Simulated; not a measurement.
Input file:

```yaml
crystal:
  periodic: [false, false, false]
  atoms:
    - {symbol: Ge, position_ang: [0.068849, 0.001819, 0.322990]}
    - {symbol: N, position_ang: [-0.280457, 0.010193, -1.498133]}
    - {symbol: H, position_ang: [-0.752981, 1.251777, 0.820617]}
    - {symbol: H, position_ang: [-0.669872, -1.351510, 0.838831]}
    - {symbol: H, position_ang: [0.112435, 0.727721, -2.068488]}
    - {symbol: H, position_ang: [0.245966, -0.900726, -2.049522]}
basis:
  gaussian: {orbitals: 6-31G}
magnetization: {spin_polarized: true, initial_magnetization: 1}
hamiltonian: {xc: {name: PBE0}}
correlation: {method: bccd, electrons: valence}
output: {forces: true}
```

```sh
$ dft run in.yaml --threads 1 --pin off --events-out ev --progress --plain --max-ram 2393MiB
```

(1) Roughly how long does this take on 1 thread of Arm Neoverse N1, shared host, and how much host memory?

```
511 factors; integrals over basis functions are off by at most 4.0e-4 eV
mean field evaluation 1: about -58047.6745 eV, gradient 3.4e1 eV
mean field evaluation 2: about -58047.7259 eV, gradient 3.4e1 eV
mean field evaluation 4: about -58052.3985 eV, gradient 5.8e0 eV
mean field evaluation 8: about -58052.6377 eV, gradient 4.0e-1 eV
mean field evaluation 16: about -58052.6387 eV, gradient 2.2e-4 eV
mean field -58052.63868125 eV, -2133.3951220443 hartree, gradient 4.7e-6 eV, S^2 0.752426; 1 other end points of the search recorded, 0 dependent functions left out
10 core orbitals not correlated: weight in the atoms' cores, before any rotation towards them, 1.000 or more for the frozen orbitals, at most 0.000 for the correlated occupied ones
reference -58006.38916983 eV, -2131.6954838484 hartree; 12, 11 occupied and 24, 25 virtual orbitals, 511 factors
second order -9.23006798 eV of doubles, -0.25884058 eV of singles
cycle   1  -9.08643449 eV  change    3.9e-1 eV  update   7.9e-2
cycle   2  -9.39058124 eV  change   -3.0e-1 eV  update   2.8e-2
cycle   3  -9.48179019 eV  change   -9.1e-2 eV  update   1.3e-2
cycle   4  -9.48409932 eV  change   -2.3e-3 eV  update   4.2e-3
cycle   5  -9.48500277 eV  change   -9.0e-4 eV  update   2.0e-3
cycle   6  -9.48483758 eV  change    1.7e-4 eV  update   9.8e-4
cycle   7  -9.48485869 eV  change   -2.1e-5 eV  update   4.5e-4
cycle   8  -9.48472057 eV  change    1.4e-4 eV  update   1.9e-4
cycle   9  -9.48478720 eV  change   -6.7e-5 eV  update   6.3e-5
cycle  10  -9.48474507 eV  change    4.2e-5 eV  update   2.9e-5
cycle  11  -9.48477124 eV  change   -2.6e-5 eV  update   1.2e-5
cycle  12  -9.48476842 eV  change    2.8e-6 eV  update   4.1e-6
cycle  13  -9.48476986 eV  change   -1.4e-6 eV  update   1.5e-6
the calculation of the forces begins
Total energy: -58015.87393969 eV, -2132.0440427118 hartree
Atom 0 at     0.068849     0.001819     0.322990 Å, force    -0.873742    -0.398148     0.796541 eV/Å
Atom 1 at    -0.280457     0.010193    -1.498133 Å, force     2.509775    -4.229326    -2.358387 eV/Å
Atom 2 at    -0.752981     1.251777     0.820617 Å, force     0.180701    -0.011918     0.149356 eV/Å
Atom 3 at    -0.669872    -1.351510     0.838831 Å, force     0.453125     0.549153    -0.141771 eV/Å
Atom 4 at     0.112435     0.727721    -2.068488 Å, force    -0.065808     1.728133    -0.438123 eV/Å
Atom 5 at     0.245966    -0.900726    -2.049522 Å, force    -2.204051     2.362105     1.992383 eV/Å
Dipole moment:     0.398018     0.024429    -0.146655 e Å
```

Forces (eV/Å):
```
Ge  -0.874 -0.398  0.797
N    2.510 -4.229 -2.358
H    0.181 -0.012  0.149
H    0.453  0.549 -0.142
H   -0.066  1.728 -0.438
H   -2.204  2.362  1.992
```

## Answers

(1) 16 s wall and 0.26 GiB.
